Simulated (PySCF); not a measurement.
**NH3: NMR shifts at several levels of theory**

How much do the NMR shifts of NH3 (`N`) depend on the level of theory, and what does each level cost?

Programs: PySCF 2.14.0, with density-fitted response routines of our own. Each step states its level of theory. These are calculated values for one molecule in the gas phase, unless marked as measured. Atoms count from 0, in the outputs and in this text.

## 1. The molecule as given

4 atoms, charge 0, multiplicity 1; geometry from: GFN2-xTB.

Bonds of the start (Å): N0–H1 1.01, N0–H2 1.01, N0–H3 1.01.

## 2. Shielding tensors: X3LYP/6-31G

What the job is given:

```
{"job": {"kind": "nmr", "xc": "X3LYP", "basis": "6-31G", "pop": false}, "charge": 0, "multiplicity": 1}
N      0.005567     0.002694     0.269341
H      0.924501    -0.196064    -0.106804
H     -0.630350    -0.700539    -0.086466
H     -0.289484     0.898682    -0.098925
```

Method: GIAO X3LYP/6-31G NMR shielding, non-relativistic, gas phase.

On the command line:

```bash
$ OMP_NUM_THREADS=1 python probes_run.py task.json out
```

This one command runs all jobs of the session in turn.

Output:

```text
coarse grid: 2928 points
cycle   1  E = -56.4740825766  dE = -4.975e-02  |g| = 3.966e-01  |ddm| = 1.459e+00
cycle   2  E = -56.4513935499  dE =  2.269e-02  |g| = 5.150e-01  |ddm| = 6.686e-01
cycle   3  E = -56.5101136341  dE = -5.872e-02  |g| = 6.326e-03  |ddm| = 3.758e-01
cycle   4  E = -56.5101249411  dE = -1.131e-05  |g| = 5.922e-04  |ddm| = 8.529e-03
cycle   5  E = -56.5101250615  dE = -1.204e-07  |g| = 2.513e-05  |ddm| = 1.186e-03
final grid: 27112 points
cycle   6  E = -56.5003844743  dE = -2.834e-07  |g| = 3.961e-03  |ddm| = 4.559e-03
cycle   7  E = -56.5003818623  dE =  2.612e-06  |g| = 5.309e-03  |ddm| = 6.511e-03
cycle   8  E = -56.5003878985  dE = -6.036e-06  |g| = 2.710e-05  |ddm| = 3.579e-03
cycle   9  E = -56.5003878989  dE = -3.674e-10  |g| = 1.528e-06  |ddm| = 8.015e-05
converged SCF energy = -56.5003878989

GIAO shielding tensors (ppm)
atom      isotropic    diamagn.    paramagn.     s11        s22        s33       span
  0 N      259.963     316.132     -56.169    229.882    274.991    275.016     45.134
  1 H       33.396      30.665       2.731     27.688     29.255     43.246     15.558
  2 H       33.393      30.664       2.730     27.686     29.252     43.241     15.555
  3 H       33.394      30.664       2.730     27.687     29.253     43.242     15.555
```

Wall time 0.2 s (1 thread, shared host).

Shifts follow as δ = σ(reference) − σ, with reference shieldings (ppm) from runs at the same level and on the same kind of geometry: 1H TMS 33.15, 15N NH3 260.0. The references are single molecules in the gas phase, so shifts against H2O, NH3, PH3, H3PO4 or CFCl3 are not on the usual liquid scales and can be off by tens of ppm. This molecule is itself the reference for 15N, where its shift is zero by definition. Atoms listed in one row are averaged.

```csv
atoms,environment,σ (ppm),δ (ppm)
"H1, H2, H3",hydrogen on a nitrogen,33.39,-0.25
N0,nitrogen bonded to 3 H,260.0,0.0
```

## 3. NMR shieldings: PW91/6-31G

What the job is given:

```
{"job": {"kind": "nmr", "xc": "PW91", "basis": "6-31G", "pop": false}, "charge": 0, "multiplicity": 1}
N      0.005567     0.002694     0.269341
H      0.924501    -0.196064    -0.106804
H     -0.630350    -0.700539    -0.086466
H     -0.289484     0.898682    -0.098925
```

With the program's defaults for keys left out, this is: GIAO PW91/6-31G NMR shielding, non-relativistic, gas phase.

Output:

```text
coarse grid: 2928 points
cycle   1  E = -56.4613203794  dE = -2.158e-02  |g| = 4.823e-01  |ddm| = 1.471e+00
cycle   2  E = -56.3692984073  dE =  9.202e-02  |g| = 7.924e-01  |ddm| = 1.009e+00
cycle   3  E = -56.5140811960  dE = -1.448e-01  |g| = 1.071e-02  |ddm| = 6.719e-01
cycle   4  E = -56.5141200749  dE = -3.888e-05  |g| = 8.880e-04  |ddm| = 2.528e-02
cycle   5  E = -56.5141202965  dE = -2.215e-07  |g| = 1.354e-04  |ddm| = 1.622e-03
final grid: 27112 points
cycle   6  E = -56.5002094520  dE = -8.877e-08  |g| = 6.759e-03  |ddm| = 8.044e-03
cycle   7  E = -56.5001914208  dE =  1.803e-05  |g| = 1.134e-02  |ddm| = 1.301e-02
cycle   8  E = -56.5002192848  dE = -2.786e-05  |g| = 3.271e-05  |ddm| = 8.184e-03
cycle   9  E = -56.5002192851  dE = -2.970e-10  |g| = 3.156e-06  |ddm| = 5.005e-05
converged SCF energy = -56.5002192851

GIAO shielding tensors (ppm)
atom      isotropic    diamagn.    paramagn.     s11        s22        s33       span
  0 N      259.278     315.944     -56.666    227.978    274.917    274.941     46.963
  1 H       33.365      30.619       2.746     27.696     29.210     43.190     15.494
  2 H       33.363      30.617       2.745     27.695     29.208     43.185     15.490
  3 H       33.363      30.618       2.746     27.696     29.208     43.186     15.490
```

It took 0.2 s on 1 thread, shared host.

In short: δ N0 0.0, H1 -0.42 ppm (means over like atoms).

## 4. NMR shieldings: HF/6-31G*

What the job is given:

```
{"job": {"kind": "nmr", "xc": "HF", "basis": "6-31G*", "pop": false}, "charge": 0, "multiplicity": 1}
N      0.005567     0.002694     0.269341
H      0.924501    -0.196064    -0.106804
H     -0.630350    -0.700539    -0.086466
H     -0.289484     0.898682    -0.098925
```

Method: GIAO HF/6-31G* NMR shielding, non-relativistic, gas phase.

Output:

```text
final grid: 27112 points
cycle   1  E = -56.1692740118  dE = -1.465e-01  |g| = 2.343e-01  |ddm| = 1.433e+00
cycle   2  E = -56.1820770048  dE = -1.280e-02  |g| = 7.338e-02  |ddm| = 1.915e-01
cycle   3  E = -56.1832516926  dE = -1.175e-03  |g| = 2.246e-02  |ddm| = 5.989e-02
cycle   4  E = -56.1833874995  dE = -1.358e-04  |g| = 4.223e-03  |ddm| = 1.779e-02
cycle   5  E = -56.1833962568  dE = -8.757e-06  |g| = 9.817e-04  |ddm| = 7.542e-03
cycle   6  E = -56.1833972116  dE = -9.549e-07  |g| = 2.138e-04  |ddm| = 3.788e-03
cycle   7  E = -56.1833972550  dE = -4.337e-08  |g| = 2.369e-05  |ddm| = 9.783e-04
cycle   8  E = -56.1833972554  dE = -3.955e-10  |g| = 3.701e-06  |ddm| = 9.287e-05
converged SCF energy = -56.1833972554

GIAO shielding tensors (ppm)
atom      isotropic    diamagn.    paramagn.     s11        s22        s33       span
  0 N      263.336     319.920     -56.583    238.220    275.884    275.905     37.685
  1 H       32.795      30.250       2.545     27.068     28.205     43.112     16.044
  2 H       32.791      30.248       2.543     27.066     28.201     43.107     16.041
  3 H       32.792      30.248       2.544     27.067     28.202     43.108     16.042
```

It took 0.1 s on 1 thread, shared host.

In short: δ N0 0.0, H1 0.15 ppm (means over like atoms).

## 5. Nuclear shieldings: LDA/6-31G*

What the job is given:

```
{"job": {"kind": "nmr", "xc": "LDA", "basis": "6-31G*", "pop": false}, "charge": 0, "multiplicity": 1}
N      0.005567     0.002694     0.269341
H      0.924501    -0.196064    -0.106804
H     -0.630350    -0.700539    -0.086466
H     -0.289484     0.898682    -0.098925
```

Method: GIAO LDA/6-31G* NMR shielding, non-relativistic, gas phase.

Output:

```text
coarse grid: 2928 points
cycle   1  E = -56.0179707622  dE = -3.938e-02  |g| = 4.931e-01  |ddm| = 1.454e+00
cycle   2  E = -55.9243354089  dE =  9.364e-02  |g| = 8.084e-01  |ddm| = 9.815e-01
cycle   3  E = -56.0708927220  dE = -1.466e-01  |g| = 2.671e-02  |ddm| = 6.457e-01
cycle   4  E = -56.0710539390  dE = -1.612e-04  |g| = 2.999e-03  |ddm| = 3.234e-02
cycle   5  E = -56.0710559427  dE = -2.004e-06  |g| = 3.115e-04  |ddm| = 3.346e-03
final grid: 27112 points
cycle   6  E = -56.0583391697  dE = -4.583e-06  |g| = 3.935e-03  |ddm| = 5.438e-03
cycle   7  E = -56.0583328436  dE =  6.326e-06  |g| = 6.742e-03  |ddm| = 7.625e-03
cycle   8  E = -56.0583424854  dE = -9.642e-06  |g| = 8.045e-05  |ddm| = 4.740e-03
cycle   9  E = -56.0583424868  dE = -1.437e-09  |g| = 8.023e-06  |ddm| = 9.291e-05
cycle  10  E = -56.0583424868  dE = -1.567e-11  |g| = 9.278e-07  |ddm| = 9.395e-06
converged SCF energy = -56.0583424868

GIAO shielding tensors (ppm)
atom      isotropic    diamagn.    paramagn.     s11        s22        s33       span
  0 N      265.143     317.070     -51.927    235.400    280.006    280.023     44.623
  1 H       32.505      29.650       2.855     26.814     27.788     42.912     16.098
  2 H       32.502      29.649       2.853     26.813     27.786     42.907     16.095
  3 H       32.503      29.649       2.854     26.813     27.786     42.909     16.095
```

Run time: 0.2 s. Hardware: 1 thread, shared host.

In short: δ N0 0.0, H1 -0.61 ppm (means over like atoms).

## 6. Shielding tensors: PBE/6-31G*

What the job is given:

```
{"job": {"kind": "nmr", "xc": "PBE", "basis": "6-31G*", "pop": false}, "charge": 0, "multiplicity": 1}
N      0.005567     0.002694     0.269341
H      0.924501    -0.196064    -0.106804
H     -0.630350    -0.700539    -0.086466
H     -0.289484     0.898682    -0.098925
```

With the program's defaults for keys left out, this is: GIAO PBE/6-31G* NMR shielding, non-relativistic, gas phase.

Output:

```text
coarse grid: 2928 points
cycle   1  E = -56.4314942333  dE = -4.062e-02  |g| = 4.813e-01  |ddm| = 1.462e+00
cycle   2  E = -56.3464323788  dE =  8.506e-02  |g| = 7.737e-01  |ddm| = 9.784e-01
cycle   3  E = -56.4822591983  dE = -1.358e-01  |g| = 2.509e-02  |ddm| = 6.456e-01
cycle   4  E = -56.4824012067  dE = -1.420e-04  |g| = 2.648e-03  |ddm| = 3.007e-02
cycle   5  E = -56.4824027732  dE = -1.567e-06  |g| = 2.629e-04  |ddm| = 2.878e-03
final grid: 27112 points
cycle   6  E = -56.4684637683  dE =  2.129e-06  |g| = 9.403e-03  |ddm| = 1.026e-02
cycle   7  E = -56.4684298509  dE =  3.392e-05  |g| = 1.570e-02  |ddm| = 1.819e-02
cycle   8  E = -56.4684827698  dE = -5.292e-05  |g| = 8.631e-05  |ddm| = 1.133e-02
cycle   9  E = -56.4684827714  dE = -1.610e-09  |g| = 5.963e-06  |ddm| = 9.264e-05
cycle  10  E = -56.4684827714  dE = -8.157e-12  |g| = 1.043e-06  |ddm| = 7.138e-06
converged SCF energy = -56.4684827714

GIAO shielding tensors (ppm)
atom      isotropic    diamagn.    paramagn.     s11        s22        s33       span
  0 N      258.755     316.643     -57.888    229.874    273.186    273.205     43.331
  1 H       32.876      30.040       2.836     27.354     28.519     42.754     15.400
  2 H       32.873      30.038       2.834     27.353     28.516     42.750     15.397
  3 H       32.873      30.039       2.835     27.353     28.516     42.751     15.398
```

It took 0.3 s on 1 thread, shared host.

In short: δ N0 0.0, H1 -0.56 ppm (means over like atoms).

## 7. NMR shieldings: BLYP/6-31G*

What the job is given:

```
{"job": {"kind": "nmr", "xc": "BLYP", "basis": "6-31G*", "pop": false}, "charge": 0, "multiplicity": 1}
N      0.005567     0.002694     0.269341
H      0.924501    -0.196064    -0.106804
H     -0.630350    -0.700539    -0.086466
H     -0.289484     0.898682    -0.098925
```

With the program's defaults for keys left out, this is: GIAO BLYP/6-31G* NMR shielding, non-relativistic, gas phase.

Output:

```text
coarse grid: 2928 points
cycle   1  E = -56.4741133716  dE = -3.189e-02  |g| = 4.983e-01  |ddm| = 1.469e+00
cycle   2  E = -56.3735887615  dE =  1.005e-01  |g| = 8.241e-01  |ddm| = 1.058e+00
cycle   3  E = -56.5287559055  dE = -1.552e-01  |g| = 2.521e-02  |ddm| = 7.138e-01
cycle   4  E = -56.5289007065  dE = -1.448e-04  |g| = 3.116e-03  |ddm| = 3.254e-02
cycle   5  E = -56.5289028175  dE = -2.111e-06  |g| = 2.542e-04  |ddm| = 3.170e-03
final grid: 27112 points
cycle   6  E = -56.5163575192  dE =  1.676e-07  |g| = 6.908e-03  |ddm| = 7.518e-03
cycle   7  E = -56.5163374723  dE =  2.005e-05  |g| = 1.189e-02  |ddm| = 1.382e-02
cycle   8  E = -56.5163677945  dE = -3.032e-05  |g| = 6.127e-05  |ddm| = 8.687e-03
cycle   9  E = -56.5163677954  dE = -8.408e-10  |g| = 5.611e-06  |ddm| = 7.456e-05
converged SCF energy = -56.5163677954

GIAO shielding tensors (ppm)
atom      isotropic    diamagn.    paramagn.     s11        s22        s33       span
  0 N      255.145     315.315     -60.170    226.249    269.584    269.603     43.355
  1 H       32.963      30.076       2.887     27.503     28.792     42.594     15.091
  2 H       32.960      30.074       2.886     27.501     28.790     42.590     15.088
  3 H       32.961      30.075       2.886     27.502     28.790     42.591     15.089
```

Run time: 0.2 s. Hardware: 1 thread, shared host.

In short: δ N0 0.0, H1 -0.50 ppm (means over like atoms).

(Continued in part 2 of 2.)
